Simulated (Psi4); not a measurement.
**S2F2 (SMILES FSSF) at wB97M-V/6-311+G(d,p)**

Aim: the vertical ionisation energy of S2F2 at wB97M-V/6-311+G**, from 2 runs. 

The calculation is run with Psi4 1.11.

**1. Starting point**

S2F2 has 4 atoms, charge 0, and is taken as a singlet. SMILES: `FSSF`. The shape is that of a PBE0-D4/def2-TZVP optimisation.

Bond lengths: F1–S2 1.631 Å, S2–S3 1.890 Å, S3–F4 1.631 Å. Angles: F1–S2–S3 108.6°, S2–S3–F4 108.6°.

**2. A single-point energy at wB97M-V/6-311+G(d,p)**

File calc.in:

```
memory 2200 mb

molecule m {
  F     -1.783750    -0.199930    -0.621590
  S     -0.467670     0.764150    -0.632370
  S      1.044990    -0.276390    -0.184720
  F      1.206410    -0.287820     1.438680
  units angstrom
  symmetry c1
  no_reorient
  no_com
}

set globals {
  basis 6-311+G**
  puream true
  e_convergence 1e-09
  d_convergence 1e-08
  scf_type pk
  dft_radial_points 99
  dft_spherical_points 590
}

energy("wb97m-v")
print_variables()
```

The run is started by

```sh
psi4 -i calc.in -o calc.out -n 1
```

calc.out:

```text
[...]
  Running in c1 symmetry.
[...]
  Nuclear repulsion =  230.128319113788450
[...]
  Multiplicity = 1
[...]
  Nalpha       = 25
  Nbeta        = 25
[...]
    Number of basis functions: 104
[...]
   @RKS iter   1:  -995.92720890082398   -9.86297e-02   5.31805e-03 ADIIS/DIIS
[...]
   @RKS iter  12:  -996.00924721403612   -6.36646e-12   9.43847e-09 DIIS
[...]
    Orbital Energies [Eh]
    ---------------------
    Doubly Occupied:
       1A    -89.311894     2A    -89.311893     3A    -24.933987
       4A    -24.933985     5A     -8.238311     6A     -8.238136
       7A     -6.151674     8A     -6.151438     9A     -6.145253
      10A     -6.144722    11A     -6.138048    12A     -6.138048
      13A     -1.371419    14A     -1.366928    15A     -1.001392
      16A     -0.805148    17A     -0.669605    18A     -0.616721
      19A     -0.612863    20A     -0.583945    21A     -0.583646
      22A     -0.555054    23A     -0.467446    24A     -0.409355
      25A     -0.400514
[...]
  @RKS Final Energy:  -996.00924721403612
   => Energetics <=
    Nuclear Repulsion Energy =            230.1283191137884501
    One-Electron Energy =               -1835.2029275417871759
    Two-Electron Energy =                 663.9710951714913563
    DFT Exchange-Correlation Energy =     -55.1126195754043380
    Empirical Dispersion Energy =           0.0000000000000000
    VV10 Nonlocal Energy =                  0.2068856178756560
    Total Energy =                       -996.0092472140361224
[...]
 Multipole Moments:
 ------------------------------------------------------------------------------------
     Multipole            Electronic (a.u.)      Nuclear  (a.u.)        Total (a.u.)
 ------------------------------------------------------------------------------------
 L = 1.  Multiply by 2.5417464519 to convert [e a0] to [Debye]
 Dipole X            :         -7.2586474            7.6364967            0.3778493
 Dipole Y            :         -6.1330848            6.4522998            0.3192149
 Dipole Z            :         10.2737893          -10.8085342           -0.5347449
 Magnitude           :                                                    0.7284369
[...]
```

Run time: 34 s. Hardware: 1 thread of Intel Xeon 6975P-C (Granite Rapids), shared host; peak memory 1.1 GiB.

**3. The doublet cation, same level**

File calc.inp:

```
memory 2200 MB

molecule {
  1 2
  F     -1.783750    -0.199930    -0.621590
  S     -0.467670     0.764150    -0.632370
  S      1.044990    -0.276390    -0.184720
  F      1.206410    -0.287820     1.438680
  units angstrom
  symmetry c1
}

set {
  reference            uks
  puream               true
  e_convergence        1e-09
  d_convergence        1e-08
  scf_type             pk
  dft_radial_points    99
  dft_spherical_points 590
  maxiter              100
}

energy("wb97m-v/6-311+G**")
print_variables()
```

The run is started by

```sh
psi4 -n 1 calc.inp calc.out
```

calc.out:

```text
[...]
  Running in c1 symmetry.
[...]
  Nuclear repulsion =  230.128319113788450
[...]
  Multiplicity = 2
[...]
  Nalpha       = 25
  Nbeta        = 24
[...]
    Number of basis functions: 104
[...]
   @UKS iter   1:  -995.48515727502354    3.43422e-01   5.28965e-03 DIIS/ADIIS
[...]
   @UKS iter  17:  -995.59837740868636   -2.50111e-12   3.84210e-09 DIIS
[...]
   @S^2 Observed:                7.640876358E-01
[...]
    Orbital Energies [Eh]
    ---------------------
    Alpha Occupied:
       1A    -89.613470     2A    -89.613469     3A    -25.205100
       4A    -25.205098     5A     -8.536783     6A     -8.536606
       7A     -6.448628     8A     -6.448240     9A     -6.443430
      10A     -6.443333    11A     -6.440997    12A     -6.440720
      13A     -1.634656    14A     -1.629331    15A     -1.289379
      16A     -1.079112    17A     -0.935292    18A     -0.881341
      19A     -0.874117    20A     -0.844797    21A     -0.841302
      22A     -0.815555    23A     -0.733143    24A     -0.686954
      25A     -0.682248
    Alpha Virtual:
[...]
  @UKS Final Energy:  -995.59837740868636
   => Energetics <=
    Nuclear Repulsion Energy =            230.1283191137884501
    One-Electron Energy =               -1821.3587710526912815
    Two-Electron Energy =                 650.3374192316150584
    DFT Exchange-Correlation Energy =     -54.9097286731423040
    Empirical Dispersion Energy =           0.0000000000000000
    VV10 Nonlocal Energy =                  0.2043839717438105
    Total Energy =                       -995.5983774086863605
[...]
 Multipole Moments:
 ------------------------------------------------------------------------------------
     Multipole            Electronic (a.u.)      Nuclear  (a.u.)        Total (a.u.)
 ------------------------------------------------------------------------------------
 L = 1.  Multiply by 2.5417464519 to convert [e a0] to [Debye]
 Dipole X            :         -0.2091208            0.6946095            0.4854887
 Dipole Y            :         -0.1766858            0.5868381            0.4101523
 Dipole Z            :          0.2959862           -0.9830746           -0.6870883
 Magnitude           :                                                    0.9359565
[...]
```

Wall time 53 s (1 thread of Intel Xeon 6975P-C (Granite Rapids), shared host); peak memory 1.1 GiB.

**4. Summary of results**

At wB97M-V/6-311+G**:

```
                                          quantity          value
                        singlet S2F2: total energy  -996.00925 Eh
                       singlet S2F2: dipole moment         1.85 D
                         singlet S2F2: HOMO energy      -10.90 eV
                         singlet S2F2: LUMO energy        0.17 eV
                       singlet S2F2: HOMO–LUMO gap       11.07 eV
                      doublet cation: total energy  -995.59838 Eh
doublet cation: HOMO energy (highest over α and β)      -17.87 eV
 doublet cation: LUMO energy (lowest over α and β)      -11.48 eV
                              doublet cation: ⟨S²⟩          0.764
vertical ionisation energy (to the doublet cation)      11.180 eV
```

What this shows: Removing an electron at fixed nuclei costs 11.18 eV (258 kcal/mol). The negative HOMO energy of the first species, 10.90 eV, lies 0.28 eV below that difference.
